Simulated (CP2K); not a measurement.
**[BSiNH5]− (SMILES BN[SiH2-]): a chain of runs**

Aim: a geometry optimisation (PM6), then a geometry optimisation (PM6), then a structure relaxation (PM6), then a structure relaxation (PM6), then a geometry optimisation (PM6), then a geometry optimisation (PM6) of [BSiNH5]−. 

The calculation is run with CP2K 2026.2.

5 further runs of the same task are left out: 1 that didn't finish, 4 set aside as unsound or not needed.

### Step 1. The structure to begin with

[BSiNH5]− has 8 atoms, charge -1, and is taken as a singlet. As SMILES, `BN[SiH2-]`. One bond was lengthened or shortened from a relaxed shape. The run starts from this shape.

Bond lengths: B1–N2 1.361 Å, N2–Si3 1.624 Å, B1–H4 1.188 Å, B1–H5 1.204 Å, N2–H6 1.011 Å, Si3–H7 1.495 Å, Si3–H8 1.515 Å. Angles: B1–N2–Si3 129.7°, B1–N2–H6 118.1°, Si3–N2–H6 112.1°, N2–B1–H4 120.0°, N2–B1–H5 121.4°, N2–Si3–H7 100.9°, N2–Si3–H8 97.1°, H4–B1–H5 118.6°, H7–Si3–H8 98.7°.

### Step 2. A geometry optimisation at PM6 (held atoms (3, 2), held value 1.6241 angstrom, restraint k 0.5 a.u.) (run 1)

Contents of qs.inp:

```
&GLOBAL
    PROJECT_NAME qs
    RUN_TYPE GEO_OPT
    PRINT_LEVEL LOW
&END GLOBAL
&FORCE_EVAL
    METHOD Quickstep
    &DFT
        CHARGE -1
        # Quickstep
        &QS
            METHOD PM6
            EPS_DEFAULT 1.0E-10
            &SE
                &COULOMB
                    CUTOFF [angstrom] 50
                    RC_RANGE [angstrom] 0
                &END COULOMB
                &EXCHANGE
                    CUTOFF [angstrom] 50
                    RC_RANGE [angstrom] 0
                &END EXCHANGE
            &END SE
        &END QS
        # isolated system
        &POISSON
            PERIODIC NONE
            POISSON_SOLVER ANALYTIC
        &END POISSON
        # SCF settings
        &SCF
            SCF_GUESS ATOMIC
            EPS_SCF 1.0E-06
            MAX_SCF 100
            ADDED_MOS 2
            &DIAGONALIZATION
                ALGORITHM STANDARD
            &END DIAGONALIZATION
            &MIXING
                METHOD DIRECT_P_MIXING
                ALPHA 0.4
            &END MIXING
        &END SCF
        # extra output
        &PRINT
            &MOMENTS
                PERIODIC F
                REFERENCE COM
                MAX_MOMENT 1
            &END MOMENTS
            &MULLIKEN OFF
            &END MULLIKEN
            &HIRSHFELD OFF
            &END HIRSHFELD
        &END PRINT
    &END DFT
    &SUBSYS
        &CELL
            ABC 18 19.6 19.5
            PERIODIC NONE
        &END CELL
        &COORD
            B     -0.474874     0.857857    -0.709969
            N     -0.213374     0.047517     0.351251
            Si     0.129150    -1.539690     0.385180
            H     -0.469614     0.413537    -1.811689
            H     -0.723274     2.026197    -0.560799
            H     -0.249954     0.449257     1.278061
            H      1.264390    -1.603920    -0.586060
            H      0.927900    -1.532720     1.672890
        &END COORD
        &TOPOLOGY
            &CENTER_COORDINATES
            &END CENTER_COORDINATES
        &END TOPOLOGY
        &COLVAR
            &DISTANCE
                ATOMS 3 2
            &END DISTANCE
        &END COLVAR
    &END SUBSYS
&END FORCE_EVAL
&MOTION
    &GEO_OPT
        OPTIMIZER LBFGS
        MAX_ITER 100
        MAX_FORCE 0.001
        RMS_FORCE 6.7E-04
    &END GEO_OPT
    &CONSTRAINT
        &COLLECTIVE
            COLVAR 1
            INTERMOLECULAR T
            TARGET [angstrom] 1.6241
            &RESTRAINT
                K 0.5
            &END RESTRAINT
        &END COLLECTIVE
    &END CONSTRAINT
    # extra output
    &PRINT
        &TRAJECTORY
            &EACH
                GEO_OPT 1
            &END EACH
        &END TRAJECTORY
        &FORCES ON
            &EACH
                GEO_OPT 1
            &END EACH
        &END FORCES
        &RESTART OFF
        &END RESTART
        &RESTART_HISTORY OFF
        &END RESTART_HISTORY
    &END PRINT
&END MOTION
```

Command:

```
$ OMP_NUM_THREADS=1 cp2k.psmp -i qs.inp > qs.out 2>&1
```

The program printed:

```text
CP2K| version string:                                       CP2K version 2026.2
[...]
 GLOBAL| Method name                                                        CP2K
[...]
 GLOBAL| Run type                                                        GEO_OPT
[...]
                             - Atoms:                                          8
[...]
                             - Spherical basis functions:                     22
[...]
 Number of electrons:                                                         18
[...]
     1 P_Mix/Diag. 0.40E+00    0.0     0.75620253        -9.3572856064 -9.36E+00
[...]
  *** SCF run converged in    19 steps ***
[...]
 ENERGY| Total FORCE_EVAL ( QS ) energy [hartree]            -13.802846060386322
[...]
 OPT| Step number                                                              1
[...]
 OPT| Total energy [hartree]                                      -13.8109261825
[...]
 OPT| Step number                                                             72
[...]
 OPT| Total energy [hartree]                                      -13.8255878579
[...]
    10 DIIS/Diag.  0.15E-06    0.0     0.00000066       -13.8306894591 -5.04E-12
  *** SCF run converged in    10 steps ***
  Core-core repulsion energy [eV]:                            683.64461823924444
  Core Hamiltonian energy [eV]:                              -586.13925694248871
  Two-electron integral energy [eV]:                         -947.71512234046463
  Electronic energy [eV]:                                   -1059.99681811272103
  Total energy [eV]:                                         -376.35219987347665
  Atomic reference energy [eV]:                               375.93285465634295
  Heat of formation [kcal/mol]:                                -9.67033120396740
[...]
 ENERGY| Total FORCE_EVAL ( QS ) energy [hartree]            -13.825590225079438
[...]
```

It took 2.6 s on 1 thread of Arm Neoverse N1, shared host; peak memory 0.14 GiB.

Step by step:

| step | energy from the first frame kept (eV) |
| --- | --- |
| 1 | 0.0000 |
| 4 | -0.1053 |
| 7 | -0.1686 |
| 10 | -0.1743 |
| 13 | -0.1840 |
| 16 | -0.1881 |
| 19 | -0.1931 |
| 22 | -0.2082 |
| 25 | -0.2172 |
| 28 | -0.2321 |
| 31 | -0.2460 |
| 34 | -0.2777 |
| 37 | -0.3181 |
| 40 | -0.3493 |
| 43 | -0.3697 |
| 46 | -0.3775 |
| 49 | -0.3814 |
| 52 | -0.3852 |
| 55 | -0.3900 |
| 58 | -0.3919 |
| 61 | -0.3938 |
| 64 | -0.3955 |
| 67 | -0.3979 |
| 70 | -0.3986 |
| 73 | -0.3990 |
| 74 | -0.3990 |

After the run. Bond lengths: B1–N2 1.402 Å, N2–Si3 1.678 Å, B1–H4 1.191 Å, B1–H5 1.192 Å, N2–H6 1.031 Å, Si3–H7 1.529 Å, Si3–H8 1.529 Å. Angles: B1–N2–Si3 133.6°, B1–N2–H6 112.9°, Si3–N2–H6 113.5°, N2–B1–H4 120.3°, N2–B1–H5 121.4°, N2–Si3–H7 107.8°, N2–Si3–H8 108.0°, H4–B1–H5 118.3°, H7–Si3–H8 98.4°.

### Step 3. A geometry optimisation at PM6 (held atoms (3, 2), held value 1.7144 angstrom, restraint k 0.5 a.u.) (run 2)

Contents of job.inp:

```
&GLOBAL
   PROJECT_NAME job
   RUN_TYPE GEO_OPT
   PRINT_LEVEL LOW
&END GLOBAL
&FORCE_EVAL
   METHOD QUICKSTEP
   &DFT
      CHARGE -1
      # Quickstep
      &QS
         METHOD PM6
         EPS_DEFAULT 1.0E-10
         &SE
            &COULOMB
               CUTOFF [angstrom] 50
               RC_RANGE [angstrom] 0
            &END COULOMB
            &EXCHANGE
               CUTOFF [angstrom] 50
               RC_RANGE [angstrom] 0
            &END EXCHANGE
         &END SE
      &END QS
      # no periodic images
      &POISSON
         PERIODIC NONE
         POISSON_SOLVER ANALYTIC
      &END POISSON
      # self-consistent field
      &SCF
         SCF_GUESS ATOMIC
         EPS_SCF 1.0E-06
         MAX_SCF 100
         ADDED_MOS 2
         &DIAGONALIZATION
            ALGORITHM STANDARD
         &END DIAGONALIZATION
         &MIXING
            METHOD DIRECT_P_MIXING
            ALPHA 0.4
         &END MIXING
      &END SCF
      &PRINT
         &MOMENTS
            PERIODIC F
            REFERENCE COM
            MAX_MOMENT 1
         &END MOMENTS
         &MULLIKEN OFF
         &END MULLIKEN
         &HIRSHFELD OFF
         &END HIRSHFELD
      &END PRINT
   &END DFT
   # structure
   &SUBSYS
      &CELL
         ABC 18 19.7 19.5
         PERIODIC NONE
      &END CELL
      &COORD
         B     -0.493918     0.946106    -0.711856
         N     -0.232418     0.135766     0.349364
         Si     0.129150    -1.539690     0.385180
         H     -0.488658     0.501786    -1.813576
         H     -0.742318     2.114446    -0.562686
         H     -0.268998     0.537506     1.276174
         H      1.264390    -1.603920    -0.586060
         H      0.927900    -1.532720     1.672890
      &END COORD
      &TOPOLOGY
         &CENTER_COORDINATES
         &END CENTER_COORDINATES
      &END TOPOLOGY
      &COLVAR
         &DISTANCE
            ATOMS 3 2
         &END DISTANCE
      &END COLVAR
   &END SUBSYS
&END FORCE_EVAL
&MOTION
   &GEO_OPT
      OPTIMIZER LBFGS
      MAX_ITER 100
      MAX_FORCE 0.001
      RMS_FORCE 6.7E-04
   &END GEO_OPT
   &CONSTRAINT
      &COLLECTIVE
         COLVAR 1
         INTERMOLECULAR T
         TARGET [angstrom] 1.7144
         &RESTRAINT
            K 0.5
         &END RESTRAINT
      &END COLLECTIVE
   &END CONSTRAINT
   # extra output
   &PRINT
      &TRAJECTORY
         &EACH
            GEO_OPT 1
         &END EACH
      &END TRAJECTORY
      &FORCES ON
         &EACH
            GEO_OPT 1
         &END EACH
      &END FORCES
      &RESTART OFF
      &END RESTART
      &RESTART_HISTORY OFF
      &END RESTART_HISTORY
   &END PRINT
&END MOTION
```

Command:

```
$ OMP_NUM_THREADS=1 cp2k.psmp -i job.inp > job.out 2>&1
```

The program printed:

```text
CP2K| version string:                                       CP2K version 2026.2
[...]
 GLOBAL| Method name                                                        CP2K
[...]
 GLOBAL| Run type                                                        GEO_OPT
[...]
                             - Atoms:                                          8
[...]
                             - Spherical basis functions:                     22
[...]
 Number of electrons:                                                         18
[...]
     1 P_Mix/Diag. 0.40E+00    0.0     0.75277784        -9.4222625815 -9.42E+00
[...]
  *** SCF run converged in    18 steps ***
[...]
 ENERGY| Total FORCE_EVAL ( QS ) energy [hartree]            -13.825819176348052
[...]
 OPT| Step number                                                              1
[...]
 OPT| Total energy [hartree]                                      -13.8288492213
[...]
 OPT| Step number                                                             74
[...]
 OPT| Total energy [hartree]                                      -13.8391172075
[...]
     9 DIIS/Diag.  0.12E-06    0.0     0.00000078       -13.8408369820 -3.80E-12
  *** SCF run converged in     9 steps ***
  Core-core repulsion energy [eV]:                            680.09039755839069
  Core Hamiltonian energy [eV]:                              -585.33259188739214
  Two-electron integral energy [eV]:                         -942.77226737034516
  Electronic energy [eV]:                                   -1056.71872557256461
  Total energy [eV]:                                         -376.62832801417397
  Atomic reference energy [eV]:                               375.93285465634295
  Heat of formation [kcal/mol]:                               -16.03799790476114
[...]
 ENERGY| Total FORCE_EVAL ( QS ) energy [hartree]            -13.839117837671475
[...]
```

Wall time 2.7 s (1 thread of Arm Neoverse N1, shared host); peak memory 0.14 GiB.

Steps, from the record of the run:

| step | energy from the first frame kept (eV) |
| --- | --- |
| 1 | 0.0000 |
| 5 | -0.0780 |
| 9 | -0.0967 |
| 13 | -0.1029 |
| 17 | -0.1064 |
| 21 | -0.1105 |
| 25 | -0.1194 |
| 29 | -0.1344 |
| 33 | -0.1449 |
| 37 | -0.1776 |
| 41 | -0.2121 |
| 45 | -0.2439 |
| 49 | -0.2605 |
| 53 | -0.2709 |
| 57 | -0.2762 |
| 61 | -0.2770 |
| 65 | -0.2780 |
| 69 | -0.2790 |
| 73 | -0.2794 |
| 76 | -0.2794 |

After the run. Bond lengths: B1–N2 1.395 Å, N2–Si3 1.745 Å, B1–H4 1.191 Å, B1–H5 1.192 Å, N2–H6 1.023 Å, Si3–H7 1.530 Å, Si3–H8 1.529 Å. Angles: B1–N2–Si3 132.3°, B1–N2–H6 113.8°, Si3–N2–H6 113.9°, N2–B1–H4 120.6°, N2–B1–H5 121.2°, N2–Si3–H7 106.1°, N2–Si3–H8 106.0°, H4–B1–H5 118.2°, H7–Si3–H8 99.3°.

### Step 4. A structure relaxation at PM6 (held atoms (3, 2), held value 1.8046 angstrom, restraint k 0.5 a.u.) (run 3)

Contents of run.inp:

```
&FORCE_EVAL
   METHOD QS
   &DFT
      CHARGE -1
      ! Quickstep
      &QS
         METHOD PM6
         EPS_DEFAULT 1.0E-10
         &SE
            &COULOMB
               CUTOFF [angstrom] 50
               RC_RANGE [angstrom] 0
            &END COULOMB
            &EXCHANGE
               CUTOFF [angstrom] 50
               RC_RANGE [angstrom] 0
            &END EXCHANGE
         &END SE
      &END QS
      &POISSON
         PERIODIC NONE
         POISSON_SOLVER ANALYTIC
      &END POISSON
      ! SCF settings
      &SCF
         SCF_GUESS ATOMIC
         EPS_SCF 1.0E-06
         MAX_SCF 100
         ADDED_MOS 2
         &DIAGONALIZATION
            ALGORITHM STANDARD
         &END DIAGONALIZATION
         &MIXING
            METHOD DIRECT_P_MIXING
            ALPHA 0.4
         &END MIXING
      &END SCF
      &PRINT
         &MOMENTS
            PERIODIC F
            REFERENCE COM
            MAX_MOMENT 1
         &END MOMENTS
         &MULLIKEN OFF
         &END MULLIKEN
         &HIRSHFELD OFF
         &END HIRSHFELD
      &END PRINT
   &END DFT
   &SUBSYS
      ! vacuum box
      &CELL
         ABC 18 19.8 19.5
         PERIODIC NONE
      &END CELL
      &COORD
         B     -0.512942     1.034257    -0.713740
         N     -0.251442     0.223917     0.347480
         Si     0.129150    -1.539690     0.385180
         H     -0.507682     0.589937    -1.815460
         H     -0.761342     2.202597    -0.564570
         H     -0.288022     0.625657     1.274290
         H      1.264390    -1.603920    -0.586060
         H      0.927900    -1.532720     1.672890
      &END COORD
      &TOPOLOGY
         &CENTER_COORDINATES
         &END CENTER_COORDINATES
      &END TOPOLOGY
      &COLVAR
         &DISTANCE
            ATOMS 3 2
         &END DISTANCE
      &END COLVAR
   &END SUBSYS
&END FORCE_EVAL
! ionic moves
&MOTION
   &GEO_OPT
      OPTIMIZER LBFGS
      MAX_ITER 100
      MAX_FORCE 0.001
      RMS_FORCE 6.7E-04
   &END GEO_OPT
   &CONSTRAINT
      &COLLECTIVE
         COLVAR 1
         INTERMOLECULAR T
         TARGET [angstrom] 1.8046
         &RESTRAINT
            K 0.5
         &END RESTRAINT
      &END COLLECTIVE
   &END CONSTRAINT
   ! extra output
   &PRINT
      &TRAJECTORY
         &EACH
            GEO_OPT 1
         &END EACH
      &END TRAJECTORY
      &FORCES ON
         &EACH
            GEO_OPT 1
         &END EACH
      &END FORCES
      &RESTART OFF
      &END RESTART
      &RESTART_HISTORY OFF
      &END RESTART_HISTORY
   &END PRINT
&END MOTION
&GLOBAL
   PROJECT_NAME run
   RUN_TYPE GEO_OPT
   PRINT_LEVEL LOW
&END GLOBAL
```

Command:

```
$ OMP_NUM_THREADS=1 cp2k.psmp run.inp > run.out
```

The program printed:

```text
CP2K| version string:                                       CP2K version 2026.2
[...]
 GLOBAL| Method name                                                        CP2K
[...]
 GLOBAL| Run type                                                        GEO_OPT
[...]
                             - Atoms:                                          8
[...]
                             - Spherical basis functions:                     22
[...]
 Number of electrons:                                                         18
[...]
     1 P_Mix/Diag. 0.40E+00    0.0     0.75355506        -9.4727946471 -9.47E+00
[...]
  *** SCF run converged in    17 steps ***
[...]
 ENERGY| Total FORCE_EVAL ( QS ) energy [hartree]            -13.837810584860076
[...]
 OPT| Step number                                                              1
[...]
 OPT| Total energy [hartree]                                      -13.8388682958
[...]
 OPT| Step number                                                             68
[...]
 OPT| Total energy [hartree]                                      -13.8461116381
[...]
    10 DIIS/Diag.  0.10E-06    0.0     0.00000023       -13.8464138264 -1.20E-12
  *** SCF run converged in    10 steps ***
  Core-core repulsion energy [eV]:                            676.58668159908495
  Core Hamiltonian energy [eV]:                              -584.53142428152148
  Two-electron integral energy [eV]:                         -937.67067797087668
  Electronic energy [eV]:                                   -1053.36676326695965
  Total energy [eV]:                                         -376.78008166787487
  Atomic reference energy [eV]:                               375.93285465634295
  Heat of formation [kcal/mol]:                               -19.53752057186178
[...]
 ENERGY| Total FORCE_EVAL ( QS ) energy [hartree]            -13.846112778456181
[...]
```

It took 2.6 s on 1 thread of Arm Neoverse N1, shared host; peak memory 0.14 GiB.

The path in brief:

| step | energy from the first frame kept (eV) |
| --- | --- |
| 1 | 0.0000 |
| 4 | -0.0293 |
| 7 | -0.0465 |
| 10 | -0.0488 |
| 13 | -0.0511 |
| 16 | -0.0537 |
| 19 | -0.0564 |
| 22 | -0.0611 |
| 25 | -0.0689 |
| 28 | -0.0758 |
| 31 | -0.0899 |
| 34 | -0.1078 |
| 37 | -0.1323 |
| 40 | -0.1536 |
| 43 | -0.1705 |
| 46 | -0.1829 |
| 49 | -0.1879 |
| 52 | -0.1894 |
| 55 | -0.1915 |
| 58 | -0.1922 |
| 61 | -0.1941 |
| 64 | -0.1965 |
| 67 | -0.1971 |
| 70 | -0.1971 |

After the run. Bond lengths: B1–N2 1.388 Å, N2–Si3 1.818 Å, B1–H4 1.191 Å, B1–H5 1.192 Å, N2–H6 1.017 Å, Si3–H7 1.533 Å, Si3–H8 1.531 Å. Angles: B1–N2–Si3 130.3°, B1–N2–H6 115.0°, Si3–N2–H6 114.7°, N2–B1–H4 120.4°, N2–B1–H5 121.1°, N2–Si3–H7 104.0°, N2–Si3–H8 104.1°, H4–B1–H5 118.4°, H7–Si3–H8 100.0°.

(Continued in part 2 of 2.)
